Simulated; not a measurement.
A nudged elastic band was laid between two geometries of H4SSi (6 atoms, charge 0, multiplicity 1).

These are results of RKS PBE-D4/def2-mTZVP, not measurements.

```json
{
 "movable images": "9",
 "climbing image": "yes",
 "spring": "5.0 eV/Å²",
 "optimiser": "quadratic models (default)",
 "start path": "IDPP",
 "force threshold": "0.05 eV/Å",
 "iteration limit": "60",
 "end points": "relaxed"
}
```

First end point:

```xyz
6
Properties=species:S:1:pos:R:3
Si -0.174 -0.265 -0.442
S 0.915 -0.016 1.409
H -1.649 -0.081 -0.260
H 0.111 -1.669 -0.856
H 0.292 0.683 -1.502
H 0.546 1.284 1.606
```

Last end point:

```xyz
6
Properties=species:S:1:pos:R:3
Si -0.150 -0.102 -0.511
S 1.023 0.777 1.079
H -1.604 0.227 -0.385
H -0.006 -1.591 -0.560
H 0.399 0.501 -1.760
H 0.380 0.125 2.091
```

Problem. What changes between the two ends?

Solution. No bond is made or broken. The dihedral H3–Si1–S2–H6 goes from -62 to 61°. The two ends are copies of one structure, up to a mirror image or an exchange of like atoms.

Problem. What energy profile does the band end with?

Solution. It converged. The highest image is number 5 of 0 to 10, 4.4 kJ/mol above the ends, which have the same energy within 2 meV. A vibrational analysis at the climbing image gives one clearly imaginary mode, 203i cm⁻¹: a first-order saddle point.

```
image  path coordinate (Å)  energy (kJ/mol)  dihedral H3–Si1–S2–H6 (°)
    0                 0.00              0.0                        -62
    1                 0.20              0.3                        -50
    2                 0.40              1.4                        -38
    3                 0.59              2.7                        -26
    4                 0.79              3.9                        -13
    5                 0.99              4.4                          0
    6                 1.18              3.9                         13
    7                 1.38              2.8                         25
    8                 1.58              1.4                         38
    9                 1.77              0.4                         49
   10                 1.97              0.0                         61
```

Problem. What is the geometry of the highest image?

Solution. 
```xyz
6
Properties=species:S:1:pos:R:3:forces:R:3
Si -0.100 -0.214 -0.495 0.02 0.01 0.02
S 1.175 0.292 1.192 -0.02 -0.01 -0.04
H -1.498 0.226 -0.192 0.01 0.00 0.00
H -0.083 -1.689 -0.735 0.00 0.00 0.00
H 0.380 0.470 -1.735 0.00 0.00 0.00
H 0.168 0.851 1.919 -0.01 0.01 0.02
```

Problem. What are the harmonic wavenumbers there?

Solution. 203i, 484, 564, 621, 775, 897, 906, 937, 2166, 2175, 2180, 2598 cm⁻¹.

The run took 110 s on 1 thread of AMD EPYC (Zen 3), with other jobs on the host, peak memory 0.1 GiB.
